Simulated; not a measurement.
Born–Oppenheimer molecular dynamics of BFH₃N (6 atoms, charge 0, multiplicity 1). It starts from a relaxed structure.

These are results of RKS PBE-D4/def2-SVP, not measurements.

```yaml
ensemble: NVE (Milne-controlled integrator)
time_step: 0.5 fs
steps_asked: 500
starting_velocities_drawn_for: 400 K
masses: H 10 u
seed: 285751
```

Frames 0.5 fs apart, positions in Å, forces in eV/Å.

Velocities at 215 fs (Å/ps):

```
B 2.28 1.44 0.01
H 4.73 1.27 6.81
F 0.31 -1.91 -0.87
N -5.44 2.55 -2.42
H -1.79 -5.33 -4.38
H 1.62 2.56 2.60
```

```xyz
6
Properties=species:S:1:pos:R:3:forces:R:3 time_fs=215 energy_less_start_eV=0.097 T=213
B -0.049 -0.025 -0.063 -1.03 -0.29 0.09
H -0.005 -0.510 1.083 0.00 0.30 -0.48
F 1.072 0.510 -0.584 -0.27 -0.17 -0.15
N -1.294 -0.067 -0.785 2.25 0.05 1.15
H -2.143 -0.229 -0.280 -0.76 -0.33 0.29
H -1.398 0.308 -1.706 -0.19 0.44 -0.91
6
Properties=species:S:1:pos:R:3:forces:R:3 time_fs=215.5 energy_less_start_eV=0.106 T=194
B -0.048 -0.024 -0.063 -1.15 -0.33 0.11
H -0.003 -0.509 1.086 -0.01 0.31 -0.53
F 1.072 0.509 -0.585 -0.25 -0.15 -0.17
N -1.297 -0.066 -0.786 2.43 0.02 1.30
H -2.144 -0.232 -0.282 -0.81 -0.33 0.31
H -1.397 0.309 -1.705 -0.21 0.48 -1.02
6
Properties=species:S:1:pos:R:3:forces:R:3 time_fs=216 energy_less_start_eV=0.114 T=179
B -0.047 -0.023 -0.063 -1.24 -0.36 0.13
H -0.001 -0.509 1.090 -0.02 0.33 -0.59
F 1.072 0.508 -0.585 -0.23 -0.14 -0.18
N -1.299 -0.065 -0.787 2.56 -0.01 1.42
H -2.145 -0.234 -0.284 -0.84 -0.33 0.32
H -1.396 0.311 -1.704 -0.23 0.51 -1.11
6
Properties=species:S:1:pos:R:3:forces:R:3 time_fs=216.5 energy_less_start_eV=0.121 T=167
B -0.047 -0.023 -0.063 -1.31 -0.39 0.16
H 0.002 -0.508 1.093 -0.03 0.34 -0.64
F 1.072 0.507 -0.586 -0.22 -0.13 -0.19
N -1.301 -0.063 -0.788 2.64 -0.04 1.51
H -2.147 -0.237 -0.287 -0.85 -0.33 0.32
H -1.396 0.312 -1.703 -0.24 0.54 -1.17
6
Properties=species:S:1:pos:R:3:forces:R:3 time_fs=217 energy_less_start_eV=0.124 T=159
B -0.047 -0.022 -0.063 -1.35 -0.41 0.19
H 0.004 -0.507 1.096 -0.04 0.36 -0.68
F 1.072 0.506 -0.586 -0.21 -0.12 -0.20
N -1.302 -0.062 -0.788 2.68 -0.06 1.58
H -2.148 -0.240 -0.288 -0.83 -0.32 0.31
H -1.395 0.314 -1.703 -0.25 0.55 -1.20
6
Properties=species:S:1:pos:R:3:forces:R:3 time_fs=217.5 energy_less_start_eV=0.125 T=157
B -0.047 -0.022 -0.063 -1.36 -0.42 0.22
H 0.006 -0.506 1.098 -0.05 0.37 -0.72
F 1.072 0.505 -0.587 -0.21 -0.11 -0.20
N -1.303 -0.061 -0.788 2.67 -0.07 1.62
H -2.150 -0.243 -0.290 -0.80 -0.31 0.29
H -1.395 0.316 -1.703 -0.25 0.55 -1.21
6
Properties=species:S:1:pos:R:3:forces:R:3 time_fs=218 energy_less_start_eV=0.124 T=160
B -0.047 -0.022 -0.062 -1.35 -0.43 0.25
H 0.009 -0.505 1.101 -0.07 0.38 -0.76
F 1.072 0.504 -0.587 -0.21 -0.11 -0.21
N -1.303 -0.060 -0.788 2.61 -0.07 1.63
H -2.152 -0.246 -0.292 -0.74 -0.30 0.26
H -1.394 0.318 -1.703 -0.25 0.54 -1.18
6
Properties=species:S:1:pos:R:3:forces:R:3 time_fs=218.5 energy_less_start_eV=0.120 T=169
B -0.048 -0.021 -0.062 -1.30 -0.43 0.29
H 0.011 -0.504 1.103 -0.08 0.38 -0.79
F 1.072 0.503 -0.588 -0.22 -0.11 -0.20
N -1.303 -0.058 -0.788 2.51 -0.07 1.62
H -2.154 -0.250 -0.294 -0.66 -0.28 0.22
H -1.394 0.320 -1.703 -0.24 0.51 -1.13
6
Properties=species:S:1:pos:R:3:forces:R:3 time_fs=219 energy_less_start_eV=0.113 T=181
B -0.049 -0.021 -0.062 -1.23 -0.43 0.32
H 0.013 -0.502 1.106 -0.09 0.38 -0.81
F 1.072 0.502 -0.588 -0.24 -0.11 -0.20
N -1.302 -0.057 -0.787 2.37 -0.06 1.57
H -2.156 -0.253 -0.295 -0.57 -0.26 0.17
H -1.393 0.322 -1.704 -0.23 0.48 -1.05
6
Properties=species:S:1:pos:R:3:forces:R:3 time_fs=219.5 energy_less_start_eV=0.105 T=197
B -0.050 -0.021 -0.061 -1.14 -0.42 0.36
H 0.016 -0.501 1.108 -0.11 0.39 -0.84
F 1.072 0.501 -0.589 -0.27 -0.12 -0.19
N -1.301 -0.056 -0.786 2.18 -0.05 1.49
H -2.159 -0.256 -0.297 -0.46 -0.24 0.12
H -1.393 0.324 -1.705 -0.21 0.43 -0.94
6
Properties=species:S:1:pos:R:3:forces:R:3 time_fs=220 energy_less_start_eV=0.096 T=215
B -0.052 -0.022 -0.061 -1.02 -0.40 0.39
H 0.018 -0.500 1.109 -0.13 0.39 -0.85
F 1.072 0.500 -0.590 -0.29 -0.13 -0.18
N -1.300 -0.055 -0.785 1.96 -0.03 1.39
H -2.161 -0.260 -0.299 -0.34 -0.21 0.06
H -1.393 0.327 -1.706 -0.19 0.38 -0.82
6
Properties=species:S:1:pos:R:3:forces:R:3 time_fs=220.5 energy_less_start_eV=0.086 T=233
B -0.053 -0.022 -0.060 -0.87 -0.37 0.43
H 0.020 -0.498 1.111 -0.14 0.38 -0.86
F 1.072 0.499 -0.590 -0.33 -0.14 -0.16
N -1.298 -0.053 -0.783 1.71 -0.01 1.26
H -2.164 -0.263 -0.300 -0.21 -0.18 0.00
H -1.392 0.329 -1.708 -0.16 0.31 -0.67
```

Of the whole run (250 fs, mean temperature of the second half 213 K): The conserved energy stayed within 0.0029 meV per atom of its start (net change -0.0012 meV per atom), so the integration is sound. Over the second half the temperature averaged 0.53 of the 400 K drawn at the start: a run that starts near a minimum puts about half its kinetic energy into the potential. A run of 0.25 ps of so small a system gives no equilibrium averages.

The run took 7.8 min on 1 thread of Arm Neoverse V1, with other jobs on the host, peak memory 0.094 GiB.
